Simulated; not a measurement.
# H4N2Si: relaxing the atoms, batch in weak fields and harmonic vibrations, part 2 of 2

The task, for H4N2Si: 3 runs in a chain (relaxing the atoms, batch in weak fields and harmonic vibrations).

DFT PBE0, Gaussian basis cc-pV(T+d)Z. The steps go on from the part before.

**3. Batch in weak fields**

It takes final geometries of earlier steps.

input.yaml

```yaml
hamiltonian:
  xc: pbe0
batch:
  members: [f0p.yaml, f0m.yaml, f1p.yaml, f1m.yaml, f2p.yaml, f2m.yaml]
output:
  forces: true
scf:
  lower_state_search: "off"
# f0m.yaml, one of 6 members:
crystal:
  periodic: [false, false, false]
  atoms:
    - { symbol: Si, position_ang: [0.00937269, -0.99882777, -0.27602214] }
    - { symbol: "N", position_ang: [0.01641185, 0.0754658, 1.31378207] }
    - { symbol: "N", position_ang: [0.01638913, 0.86250253, 2.08197857] }
    - { symbol: H, position_ang: [1.15420649, -1.77280977, 0.33994908] }
    - { symbol: H, position_ang: [-1.09870527, -1.80171916, 0.36945576] }
    - { symbol: H, position_ang: [-0.04387568, 2.35932474, -0.84006716] }
    - { symbol: H, position_ang: [-0.04713321, 2.98587164, -0.43323118] }
basis:
  gaussian:
    orbitals: "cc-pV(T+d)Z.json"
    point_charges:
      - { charge: 2.500062, position_ang: [60.000952, 0.244258, 0.365121] }
      - { charge: -2.500062, position_ang: [-59.999048, 0.244258, 0.365121] }
```

Standard output, cut to the lines that bear on the results:

```text
Warning: RAYON_NUM_THREADS=4 ignored (pool sized by the plan → 4); use --threads N
[...]
Functional definition: PBE0
[...]
Member 0: Total energy: -10915.13027128 eV, -401.1236389286 hartree
Member 0: Atom 0 at     0.009373    -0.998828    -0.276022 Å, force     0.008439     0.000403     0.000030 eV/Å
Member 0: Atom 1 at     0.016412     0.075466     1.313782 Å, force    -0.000272    -0.000651    -0.000877 eV/Å
Member 0: Atom 2 at     0.016389     0.862503     2.081979 Å, force     0.000259     0.000841     0.000842 eV/Å
Member 0: Atom 3 at     1.154206    -1.772810     0.339949 Å, force    -0.004575     0.001860    -0.003861 eV/Å
Member 0: Atom 4 at    -1.098705    -1.801719     0.369456 Å, force    -0.003718    -0.002435     0.003856 eV/Å
Member 0: Atom 5 at    -0.043876     2.359325    -0.840067 Å, force    -0.000232     0.000028     0.000071 eV/Å
[...]
Member 5: Total energy: -10915.12651940 eV, -401.1235010494 hartree
Member 5: Atom 0 at     0.009373    -0.998828    -0.276022 Å, force    -0.000010     0.003774    -0.003241 eV/Å
Member 5: Atom 1 at     0.016412     0.075466     1.313782 Å, force     0.000152    -0.021700    -0.013870 eV/Å
Member 5: Atom 2 at     0.016389     0.862503     2.081979 Å, force    -0.000095     0.017236     0.012517 eV/Å
Member 5: Atom 3 at     1.154206    -1.772810     0.339949 Å, force     0.000640     0.000445     0.002207 eV/Å
Member 5: Atom 4 at    -1.098705    -1.801719     0.369456 Å, force    -0.000694     0.000365     0.002325 eV/Å
Member 5: Atom 5 at    -0.043876     2.359325    -0.840067 Å, force    -0.000009     0.000420    -0.000041 eV/Å
Member 5: Atom 6 at    -0.047133     2.985872    -0.433231 Å, force     0.000016    -0.000536     0.000103 eV/Å
Member 5: Dipole moment:     0.001506     0.071535     0.175105 e Å
Member 5: Checks for a lower state left out: stability, starts, cluster_reference, orbital_swaps, neighbouring_geometries, increment
```

Wall time 11 s (4 threads of Arm Neoverse N1, shared host); peak memory 0.81 GiB.

**4. Harmonic vibrations**

It takes the final geometry of step 3.

input.yaml

```yaml
crystal:
  periodic: [false, false, false]
  atoms:
    - { symbol: Si, position_ang: [0.00937269, -0.99882777, -0.27602214] }
    - { symbol: "N", position_ang: [0.01641185, 0.0754658, 1.31378207] }
    - { symbol: "N", position_ang: [0.01638913, 0.86250253, 2.08197857] }
    - { symbol: H, position_ang: [1.15420649, -1.77280977, 0.33994908] }
    - { symbol: H, position_ang: [-1.09870527, -1.80171916, 0.36945576] }
    - { symbol: H, position_ang: [-0.04387568, 2.35932474, -0.84006716] }
    - { symbol: H, position_ang: [-0.04713321, 2.98587164, -0.43323118] }
basis:
  gaussian: { orbitals: "cc-pV(T+d)Z.json" }
hamiltonian:
  xc: pbe0
phonons: {}
```

Launch:

```
dft run input.yaml --threads 4 --pin off --max-ram 8192MiB --backend cpu --events-out ev --progress --plain --runs-dir out
```

Standard output, cut to the lines that bear on the results:

```text
Warning: RAYON_NUM_THREADS=4 ignored (pool sized by the plan → 4); use --threads N
[...]
[... 1 set-up line as earlier in the session ...]
[...]
913 factors; their error is unknown
[...]
mean field -10915.13012813 eV, -401.1236336679 hartree, gradient 4.4e-5 eV, S^2 0.000000; 0 other end points of the search recorded, 0 dependent functions left out
[...]
reference -10915.13015436 eV, -401.1236346319 hartree; 16, 16 occupied and 139, 139 virtual orbitals, 913 factors
[...]
913 factors; their error is unknown
mean field -10915.13006946 eV, -401.1236315118 hartree, gradient 1.6e-6 eV, S^2 0.000000; 0 other end points of the search recorded, 0 dependent functions left out
[...]
reference -10915.13009569 eV, -401.1236324759 hartree; 16, 16 occupied and 139, 139 virtual orbitals, 913 factors
[...]
913 factors; their error is unknown
[...]
reference -10915.13012429 eV, -401.1236335267 hartree; 16, 16 occupied and 139, 139 virtual orbitals, 913 factors
[...]
913 factors; their error is unknown
mean field -10915.13011041 eV, -401.1236330167 hartree, gradient 2.1e-6 eV, S^2 0.000000; 0 other end points of the search recorded, 0 dependent functions left out
[...]
reference -10915.13013664 eV, -401.1236339807 hartree; 16, 16 occupied and 139, 139 virtual orbitals, 913 factors
[...]
913 factors; their error is unknown
[...]
mean field -10915.13011179 eV, -401.1236330675 hartree, gradient 1.9e-6 eV, S^2 0.000000; 0 other end points of the search recorded, 0 dependent functions left out
[...]
reference -10915.13013803 eV, -401.1236340316 hartree; 16, 16 occupied and 139, 139 virtual orbitals, 913 factors
[...]
913 factors; their error is unknown
mean field -10915.13011680 eV, -401.1236332515 hartree, gradient 2.9e-6 eV, S^2 0.000000; 0 other end points of the search recorded, 0 dependent functions left out
[...]
reference -10915.13014303 eV, -401.1236342155 hartree; 16, 16 occupied and 139, 139 virtual orbitals, 913 factors
```

**5. The log goes on: pbe0-vib**

Output, continued, cut to the lines that bear on the results:

```text
[...]
913 factors; their error is unknown
mean field -10915.13011676 eV, -401.1236332499 hartree, gradient 2.9e-6 eV, S^2 0.000000; 0 other end points of the search recorded, 0 dependent functions left out
[...]
reference -10915.13014299 eV, -401.1236342140 hartree; 16, 16 occupied and 139, 139 virtual orbitals, 913 factors
[...]
913 factors; their error is unknown
mean field -10915.13009967 eV, -401.1236326220 hartree, gradient 2.3e-6 eV, S^2 0.000000; 0 other end points of the search recorded, 0 dependent functions left out
[...]
reference -10915.13012590 eV, -401.1236335861 hartree; 16, 16 occupied and 139, 139 virtual orbitals, 913 factors
[...]
913 factors; their error is unknown
mean field -10915.13009798 eV, -401.1236325600 hartree, gradient 2.6e-6 eV, S^2 0.000000; 0 other end points of the search recorded, 0 dependent functions left out
[...]
reference -10915.13012422 eV, -401.1236335240 hartree; 16, 16 occupied and 139, 139 virtual orbitals, 913 factors
[...]
913 factors; their error is unknown
[...]
WARN: phonons: 3 modes above zero are rigid motions of the cell's bodies and no vibrations: the zero-point energy, free energy, entropy and heat capacity leave them out. With what each would have added to F at 1000 K, by the weight of its row in the mesh: 0.02 cm⁻¹ (-0.883 eV; rigid [...]
Total energy: -10915.13015436 eV, -401.1236346319 hartree
Atom 0 at     0.009373    -0.998828    -0.276022 Å, force    -0.000035     0.000402     0.000043 eV/Å
Atom 1 at     0.016412     0.075466     1.313782 Å, force     0.000057    -0.000786    -0.000960 eV/Å
Atom 2 at     0.016389     0.862503     2.081979 Å, force    -0.000041     0.000945     0.000896 eV/Å
Atom 3 at     1.154206    -1.772810     0.339949 Å, force    -0.000344    -0.000275     0.000011 eV/Å
Atom 4 at    -1.098705    -1.801719     0.369456 Å, force     0.000357    -0.000273     0.000001 eV/Å
Atom 5 at    -0.043876     2.359325    -0.840067 Å, force     0.000000     0.000056     0.000072 eV/Å
Atom 6 at    -0.047133     2.985872    -0.433231 Å, force     0.000006    -0.000068    -0.000064 eV/Å
Dipole moment:     0.001516     0.074680     0.187692 e Å
Vibrations: 39.38 74.85 119.41 218.67 258.34 259.25 304.73 352.74 744.29 755.76 946.56 2081.65 2088.44 2339.62 4376.35 cm⁻¹, zero-point energy 0.927404 eV
```

Run time: 55 s. Hardware: 4 threads of Arm Neoverse N1, shared host; peak memory 0.27 GiB.

Harmonic frequencies from the force constants, with rigid motions projected out (i: imaginary):

```
mode  cm⁻¹  IR (km/mol)
   1    39          0.2
   2    75          0.3
   3   119          0.4
   4   219          0.1
   5   258          0.8
   6   259          1.4
   7   305          3.0
   8   353          1.0
   9   744         31.3
  10   756         12.8
  11   947         68.5
  12  2082        110.9
  13  2089        169.4
  14  2340        222.5
  15  4377          6.5
```

**6. Summary of results**

The summary covers parts 1 to 2.

```
step  energy above the lowest (eV)  charge  2S+1 typed  ⟨S²⟩  dipole (D)     time
   2                         0.000       0           1  0.00        0.97  2.9 min
   4                         0.000       0           1  0.00        0.97     55 s
```

| quantity | value |
| --- | --- |
| mean polarisability (step 3) | 8.04 Å³ |
| harmonic frequencies (step 4) | 39 to 4377 cm⁻¹ |
| zero-point energy (step 4) | 0.928 eV |

What this shows: In step 4 all modes are real: a minimum.
